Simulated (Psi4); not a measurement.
**CH4N (SMILES [CH2]N): UPBE/def2-TZVP**

What is the vertical ionisation energy of CH4N at UPBE/def2-TZVP? The job is set up through a Python script.

The results are computed with Psi4 1.11.

3 further runs of the same task are left out: 3 that didn't finish.

### 1 The molecule

CH4N has 6 atoms, charge 0, and is taken as a doublet. SMILES: `[CH2]N`. Geometry: relaxed at PBE0-D4/def2-TZVP. This is one conformer, not always the lowest.

Bond lengths: C1–N2 1.386 Å, C1–H3 1.082 Å, C1–H4 1.082 Å, N2–H5 1.008 Å, N2–H6 1.008 Å. Angles: C1–N2–H5 115.5°, C1–N2–H6 115.5°, N2–C1–H3 116.9°, N2–C1–H4 116.8°, H5–N2–H6 111.4°, H3–C1–H4 118.6°.

### 2 Energy and forces at UPBE/def2-TZVP

run.py

```python
import psi4

psi4.set_memory(1600000000)
psi4.set_num_threads(1)
psi4.core.set_output_file('run.log', False)

molecule = psi4.geometry("""
0 2
C     -0.319900    -0.571400    -0.195400
N      0.368400     0.544400     0.254100
H     -1.285500    -0.763000     0.252600
H      0.275200    -1.412900    -0.523600
H      1.200400     0.778600    -0.264400
H     -0.196500     1.360300     0.430400
symmetry c1
no_reorient
no_com
""")

options = {'basis': 'def2-TZVP', 'reference': 'uks', 'puream': True, 'e_convergence': 1e-09, 'd_convergence': 1e-08, 'scf_type': 'pk', 'dft_radial_points': 99, 'dft_spherical_points': 590, 'maxiter': 100}
psi4.set_options(options)

e_tot, wfn = psi4.gradient("PBE", return_wfn=True)
psi4.oeprop(wfn, "MAYER_INDICES", "QUADRUPOLE", "DIPOLE", title="PBE")
print('gradient / Eh bohr^-1')
print(e_tot.np.round(6))
print(f'energy = {wfn.energy():.10f} Eh')
for k, v in sorted(psi4.core.scalar_variables().items()):
    print(f'{k:45s} {v:18.10f}')
```

Started as:

```
$ python run.py
```

run.log:

```text
[...]
  Running in c1 symmetry.
[...]
  Nuclear repulsion =   37.294117751154822
[...]
  Multiplicity = 2
[...]
  Nalpha       = 9
  Nbeta        = 8
[...]
    Number of basis functions: 86
[...]
   @UKS iter   1:   -94.75003378581201   -7.85936e-02   1.02891e-02 ADIIS/DIIS
[...]
   @UKS iter  12:   -95.11415468323042   -3.16902e-12   3.63143e-09 DIIS
[...]
   @S^2 Observed:                7.527609307E-01
[...]
  @UKS Final Energy:   -95.11415468323042
   => Energetics <=
    Nuclear Repulsion Energy =             37.2941177511548219
    One-Electron Energy =                -201.4192930779640278
    Two-Electron Energy =                  82.6965125742446645
    DFT Exchange-Correlation Energy =     -13.6854919306658935
    Empirical Dispersion Energy =           0.0000000000000000
    VV10 Nonlocal Energy =                  0.0000000000000000
    Total Energy =                        -95.1141546832304243
[...]
  -Total Gradient:
     Atom            X                  Y                   Z
    ------   -----------------  -----------------  -----------------
       1        0.002008755715     0.001993676673     0.002528489838
       2       -0.001232563163     0.002040646178    -0.004197127650
       3        0.004314147256     0.000860809774    -0.001878320384
       4       -0.002529341150     0.003690263635     0.001530721594
       5       -0.006648931621    -0.002049182146     0.003680562747
       6        0.004088133454    -0.006536051145    -0.001664059947
[...]
 Multipole Moments:
 ------------------------------------------------------------------------------------
     Multipole            Electronic (a.u.)      Nuclear  (a.u.)        Total (a.u.)
 ------------------------------------------------------------------------------------
 L = 1.  Multiply by 2.5417464519 to convert [e a0] to [Debye]
 Dipole X            :         -1.0576585            1.2339912            0.1763327
 Dipole Y            :         -0.1779487            0.6527114            0.4747627
 Dipole Z            :         -0.9902637            0.9473197           -0.0429440
 Magnitude           :                                                    0.5082686
 L = 2.  Multiply by 1.3450342976 to convert [e a0^2] to [Debye ang]
 Quadrupole XX       :        -26.2176803           17.0406346           -9.1770458
 Quadrupole XY       :        -13.3942509           13.4271423            0.0328914
[...]
```

Standard output:

```text
gradient / Eh bohr^-1
[[ 0.002009  0.001994  0.002528]
 [-0.001233  0.002041 -0.004197]
 [ 0.004314  0.000861 -0.001878]
 [-0.002529  0.00369   0.001531]
 [-0.006649 -0.002049  0.003681]
 [ 0.004088 -0.006536 -0.001664]]
energy = -95.1141546832 Eh
CURRENT ENERGY                                    -95.1141546832
CURRENT REFERENCE ENERGY                          -95.1141546832
DD SOLVATION ENERGY                                 0.0000000000
DFT FUNCTIONAL TOTAL ENERGY                       -95.1141546832
DFT TOTAL ENERGY                                  -95.1141546832
DFT VV10 ENERGY                                     0.0000000000
DFT XC ENERGY                                     -13.6854919307
GRID ELECTRONS ALPHA                                8.9999999870
GRID ELECTRONS BETA                                 8.0000000158
GRID ELECTRONS TOTAL                               17.0000000028
NUCLEAR REPULSION ENERGY                           37.2941177512
ONE-ELECTRON ENERGY                              -201.4192930780
PCM POLARIZATION ENERGY                             0.0000000000
PE ENERGY                                           0.0000000000
SCF ITERATION ENERGY                              -95.1141546832
SCF ITERATIONS                                     12.0000000000
SCF TOTAL ENERGY                                  -95.1141546832
TWO-ELECTRON ENERGY                                82.6965125742
XC GRID RADIAL POINTS                              99.0000000000
XC GRID SPHERICAL POINTS                          590.0000000000
XC GRID TOTAL POINTS                           335903.0000000000
```

Run time: 76 s. Hardware: 1 thread of Intel Xeon at 2.50GHz (Skylake/Cascade Lake), shared host; peak memory 0.73 GiB.

### 3 The singlet cation at the same level

run.py

```python
import psi4

psi4.set_memory(1600000000)
psi4.set_num_threads(1)
psi4.set_output_file('ch4n.out', False)

mol = psi4.geometry("""
1 1
C     -0.319900    -0.571400    -0.195400
N      0.368400     0.544400     0.254100
H     -1.285500    -0.763000     0.252600
H      0.275200    -1.412900    -0.523600
H      1.200400     0.778600    -0.264400
H     -0.196500     1.360300     0.430400
symmetry c1
no_reorient
no_com
""")

psi4.set_options({
    'reference': 'rks',
    'puream': True,
    'e_convergence': 1e-09,
    'd_convergence': 1e-08,
    'scf_type': 'pk',
    'dft_radial_points': 99,
    'dft_spherical_points': 590,
})

result, w = psi4.gradient("pbe/def2-TZVP", return_wfn=True)
print('gradient / Eh bohr^-1')
print(result.np.round(6))
print(f'energy = {w.energy():.10f} Eh')
```

Started as:

```
$ python run.py
```

ch4n.out:

```text
[...]
  Running in c1 symmetry.
[...]
  Nuclear repulsion =   37.294117751154822
[...]
  Multiplicity = 1
[...]
  Nalpha       = 8
  Nbeta        = 8
[...]
    Number of basis functions: 86
[...]
   @RKS iter   1:   -94.70622540530559   -3.47852e-02   7.09590e-03 DIIS/ADIIS
[...]
   @RKS iter  11:   -94.85798881968002   -2.98428e-13   3.47733e-09 DIIS
[...]
    Orbital Energies [Eh]
    ---------------------
    Doubly Occupied:
       1A    -14.332819     2A    -10.253954     3A     -1.142106
       4A     -0.890021     5A     -0.775296     6A     -0.718083
       7A     -0.640391     8A     -0.605785
[...]
  @RKS Final Energy:   -94.85798881968002
   => Energetics <=
    Nuclear Repulsion Energy =             37.2941177511548219
    One-Electron Energy =                -196.0379808447007406
    Two-Electron Energy =                  77.2339263704376719
    DFT Exchange-Correlation Energy =     -13.3480520965717755
    Empirical Dispersion Energy =           0.0000000000000000
    VV10 Nonlocal Energy =                  0.0000000000000000
    Total Energy =                        -94.8579888196800169
[...]
 Multipole Moments:
 ------------------------------------------------------------------------------------
     Multipole            Electronic (a.u.)      Nuclear  (a.u.)        Total (a.u.)
 ------------------------------------------------------------------------------------
 L = 1.  Multiply by 2.5417464519 to convert [e a0] to [Debye]
 Dipole X            :         -1.2242300            1.2339912            0.0097612
 Dipole Y            :         -0.4889587            0.6527114            0.1637527
 Dipole Z            :         -1.1228826            0.9473197           -0.1755629
 Magnitude           :                                                    0.2402760
[...]
  -Total Gradient:
     Atom            X                  Y                   Z
    ------   -----------------  -----------------  -----------------
       1       -0.056516425795    -0.053342516688    -0.068790820947
       2        0.059804947705     0.066410294411     0.064613556306
       3        0.014936161647    -0.005062624111     0.007439741119
       4       -0.003806523145     0.002720996603     0.016765450843
       5       -0.023850755308     0.001574968337    -0.001735054427
       6        0.009432693375    -0.012300950053    -0.018292816216
[...]
```

The script printed:

```text
gradient / Eh bohr^-1
[[-0.056516 -0.053343 -0.068791]
 [ 0.059805  0.06641   0.064614]
 [ 0.014936 -0.005063  0.00744 ]
 [-0.003807  0.002721  0.016765]
 [-0.023851  0.001575 -0.001735]
 [ 0.009433 -0.012301 -0.018293]]
energy = -94.8579888197 Eh
```

Wall time 47 s (1 thread of Intel Xeon at 2.50GHz (Skylake/Cascade Lake), shared host); peak memory 0.73 GiB.

### 4 Outcome

Level: UPBE/def2-TZVP.

```
                                          quantity         value
                        doublet CH4N: total energy  -95.11415 Eh
                       doublet CH4N: dipole moment        1.29 D
  doublet CH4N: HOMO energy (highest over α and β)      -2.98 eV
   doublet CH4N: LUMO energy (lowest over α and β)      -1.28 eV
                                doublet CH4N: ⟨S²⟩         0.753
            doublet CH4N: largest force on an atom    0.406 eV/Å
                      singlet cation: total energy  -94.85799 Eh
                       singlet cation: HOMO energy     -16.48 eV
                       singlet cation: LUMO energy     -10.98 eV
                     singlet cation: HOMO–LUMO gap       5.51 eV
          singlet cation: largest force on an atom    5.671 eV/Å
vertical ionisation energy (to the singlet cation)      6.971 eV
```

Removing an electron at fixed nuclei costs 6.97 eV (161 kcal/mol). The largest force (doublet CH4N) is 0.41 eV/Å: the shape isn't a stationary point for this species at this level. 
